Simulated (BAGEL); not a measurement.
# C3H5O− (SMILES [O-]C1CC1) at HF/STO-3G (density fitting with qzvpp-jkfit)

Aim: the vertical singlet–triplet gap of C3H5O− at HF/STO-3G (density fitting with qzvpp-jkfit), from 2 runs. 

Program for the calculation: BAGEL 1.2.2.

### Step 1. Starting point

The species is C3H5O− (9 atoms), meant as a singlet with charge -1. As SMILES, `[O-]C1CC1`. The shape is that of a GFN2-xTB optimisation.

Bond lengths: O1–C2 1.285 Å, C2–C3 1.541 Å, C2–C4 1.541 Å, C3–C4 1.516 Å, C2–H5 1.135 Å, C3–H6 1.083 Å, C3–H7 1.087 Å, C4–H8 1.083 Å, C4–H9 1.087 Å. Some angles: O1–C2–C3 125.3°, O1–C2–C4 125.3°, C3–C2–C4 58.9°, C2–C3–C4 60.5°, C2–C4–C3 60.5°, O1–C2–H5 116.7°, C3–C2–H5 108.8°, C4–C2–H5 108.8°, C2–C3–H6 118.6°, C2–C3–H7 120.4°.

### Step 2. A single-point energy at HF/STO-3G (density fitting with qzvpp-jkfit)

calc.json

```json
{ "bagel" : [

{
  "title" : "molecule",
  "basis" : "sto-3g",
  "df_basis" : "qzvpp-jkfit",
  "angstrom" : true,
  "geometry" : [
    { "atom" : "O", "xyz" : [      -0.641770,      -0.327580,      -1.870090 ] },
    { "atom" : "C", "xyz" : [      -0.403590,       0.272950,      -0.759040 ] },
    { "atom" : "C", "xyz" : [       0.865710,       0.092060,       0.095200 ] },
    { "atom" : "C", "xyz" : [      -0.470060,      -0.376770,       0.636540 ] },
    { "atom" : "H", "xyz" : [      -0.747830,       1.351170,      -0.677660 ] },
    { "atom" : "H", "xyz" : [       1.572050,      -0.680480,      -0.183650 ] },
    { "atom" : "H", "xyz" : [       1.330930,       0.948390,       0.577470 ] },
    { "atom" : "H", "xyz" : [      -0.614600,      -1.448410,       0.703410 ] },
    { "atom" : "H", "xyz" : [      -0.890830,       0.168670,       1.477820 ] }
  ]
},

{ "title" : "hf", "charge" : -1 },

{ "title" : "print", "file" : "orbitals.molden", "orbitals" : true }

]}
```

On the command line:

```console
$ BAGEL_NUM_THREADS=1 BAGEL calc.json > calc.out
```

What it wrote:

```text
* using 1 threads per process

  ===============================================================
  ===============================================================

  *** Geometry ***

  { "atom" : "O", "xyz" : [     -1.212770,     -0.619036,     -3.533958 ] },
  { "atom" : "C", "xyz" : [     -0.762675,      0.515801,     -1.434378 ] },
  { "atom" : "C", "xyz" : [      1.635955,      0.173968,      0.179902 ] },
  { "atom" : "C", "xyz" : [     -0.888285,     -0.711992,      1.202886 ] },
  { "atom" : "H", "xyz" : [     -1.413194,      2.553341,     -1.280592 ] },
  { "atom" : "H", "xyz" : [      2.970744,     -1.285921,     -0.347048 ] },
  { "atom" : "H", "xyz" : [      2.515093,      1.792197,      1.091260 ] },
  { "atom" : "H", "xyz" : [     -1.161426,     -2.737098,      1.329252 ] },
  { "atom" : "H", "xyz" : [     -1.683425,      0.318740,      2.792675 ] },

  Number of auxiliary basis functions:      392

  Since a DF basis is specified, we compute 2- and 3-index integrals:
    o Being stored without compression. Storage requirement is 0.002 GB

  Number of basis functions:       25
  Number of electrons      :       31

    * METHOD: MOLECULE                             0.11

  *** RHF ***

  === Nuclear Repulsion ===
   115.6336986156

      * DIIS with orbital gradients will be used.

  === RHF iteration (sto-3g) ===
      0       -188.55109001          0.02246976           0.01
      1       -188.66392161          0.00964321           0.01
      2       -188.68277232          0.00206230           0.01
      3       -188.68393191          0.00044606           0.01
      4       -188.68401964          0.00010700           0.01
      5       -188.68402506          0.00001436           0.01
      6       -188.68402515          0.00000455           0.01
      7       -188.68402516          0.00000192           0.01
      8       -188.68402517          0.00000030           0.01
      9       -188.68402517          0.00000010           0.01
     10       -188.68402517          0.00000003           0.01
     11       -188.68402517          0.00000001           0.01
    * SCF iteration converged.

    * Permanent dipole moment:
           (   -0.443651,    -0.208981,    -1.278505) a.u.

    * METHOD: HF                                   0.15

    * METHOD: PRINT                                0.00

  ===============================================================
```

Wall time 0.42 s (1 thread of Arm Neoverse V2, shared host); peak memory 0.083 GiB.

### Step 3. The triplet at the same level

input.json

```json
{ "bagel" : [

{
  "title" : "molecule",
  "basis" : "sto-3g",
  "df_basis" : "qzvpp-jkfit",
  "angstrom" : "true",
  "geometry" : [
    { "atom" : "O", "xyz" : [      -0.641770,      -0.327580,      -1.870090 ] },
    { "atom" : "C", "xyz" : [      -0.403590,       0.272950,      -0.759040 ] },
    { "atom" : "C", "xyz" : [       0.865710,       0.092060,       0.095200 ] },
    { "atom" : "C", "xyz" : [      -0.470060,      -0.376770,       0.636540 ] },
    { "atom" : "H", "xyz" : [      -0.747830,       1.351170,      -0.677660 ] },
    { "atom" : "H", "xyz" : [       1.572050,      -0.680480,      -0.183650 ] },
    { "atom" : "H", "xyz" : [       1.330930,       0.948390,       0.577470 ] },
    { "atom" : "H", "xyz" : [      -0.614600,      -1.448410,       0.703410 ] },
    { "atom" : "H", "xyz" : [      -0.890830,       0.168670,       1.477820 ] }
  ]
},

{
  "title" : "uhf",
  "charge" : -1,
  "nopen" : 2
},

{
  "title" : "print",
  "file" : "orbitals.molden",
  "orbitals" : "true"
}

]}
```

On the command line:

```console
$ BAGEL_NUM_THREADS=1 BAGEL input.json > input.out
```

What it wrote:

```text
* using 1 threads per process

  ===============================================================
  ===============================================================

  *** Geometry ***

  { "atom" : "O", "xyz" : [     -1.212770,     -0.619036,     -3.533958 ] },
  { "atom" : "C", "xyz" : [     -0.762675,      0.515801,     -1.434378 ] },
  { "atom" : "C", "xyz" : [      1.635955,      0.173968,      0.179902 ] },
  { "atom" : "C", "xyz" : [     -0.888285,     -0.711992,      1.202886 ] },
  { "atom" : "H", "xyz" : [     -1.413194,      2.553341,     -1.280592 ] },
  { "atom" : "H", "xyz" : [      2.970744,     -1.285921,     -0.347048 ] },
  { "atom" : "H", "xyz" : [      2.515093,      1.792197,      1.091260 ] },
  { "atom" : "H", "xyz" : [     -1.161426,     -2.737098,      1.329252 ] },
  { "atom" : "H", "xyz" : [     -1.683425,      0.318740,      2.792675 ] },

  Number of auxiliary basis functions:      392

  Since a DF basis is specified, we compute 2- and 3-index integrals:
    o Being stored without compression. Storage requirement is 0.002 GB

  Number of basis functions:       25
  Number of electrons      :       31

    * METHOD: MOLECULE                             0.10

  *** Open-shell HF ***

  === Nuclear Repulsion ===
   115.6336986156

      * DIIS with orbital gradients will be used.

  === UHF iteration (sto-3g) ===
      0       -188.28939201          0.04047411           0.02
      1       -188.42088811          0.01917025           0.02
      2       -188.45043266          0.00807720           0.02
      3       -188.46000331          0.00545693           0.02
      4       -188.46634765          0.00105989           0.02
      5       -188.46647937          0.00049149           0.02
      6       -188.46653061          0.00014345           0.02
      7       -188.46653495          0.00005148           0.02
      8       -188.46653742          0.00001925           0.02
      9       -188.46653767          0.00000984           0.02
     10       -188.46653780          0.00000406           0.02
     11       -188.46653781          0.00000162           0.02
     12       -188.46653782          0.00000133           0.02
     13       -188.46653782          0.00000124           0.02
     14       -188.46653782          0.00000097           0.02
     15       -188.46653782          0.00000050           0.02
     16       -188.46653782          0.00000013           0.02
     17       -188.46653782          0.00000009           0.02
     18       -188.46653782          0.00000003           0.02
     19       -188.46653782          0.00000002           0.02
     20       -188.46653782          0.00000001           0.02
     21       -188.46653782          0.00000001           0.02
    * SCF iteration converged.

    * S^2 (UHF) is 2.0224

    * Permanent dipole moment:
           (    0.003150,     0.069648,     0.073211) a.u.

    * METHOD: UHF                                  0.47

    * METHOD: PRINT                                0.00

  ===============================================================
```

Wall time 0.73 s (1 thread of Arm Neoverse V2, shared host); peak memory 0.083 GiB.

### Step 4. What came out

Level: HF/STO-3G (density fitting with qzvpp-jkfit).

| quantity | value |
| --- | --- |
| singlet: total energy | -188.68403 Eh |
| singlet: HOMO energy | 3.31 eV |
| singlet: LUMO energy | 20.98 eV |
| singlet: HOMO–LUMO gap (to an unbound level, set by the basis) | 17.67 eV |
| triplet: total energy | -188.46654 Eh |
| triplet: ⟨S²⟩ | 2.022 |
| vertical energy of the triplet above the singlet | 5.918 eV |

What this shows: At this shape the triplet lies 5.92 eV (571 kJ/mol) above the singlet. For an anion a state so high probably lies above electron detachment. In a minimal basis such a difference can be off by several eV, whatever the method. The HOMO (singlet) lies at positive energy, 3.31 eV: the electron is unbound at this level or held by a compact basis; values depend on the basis.
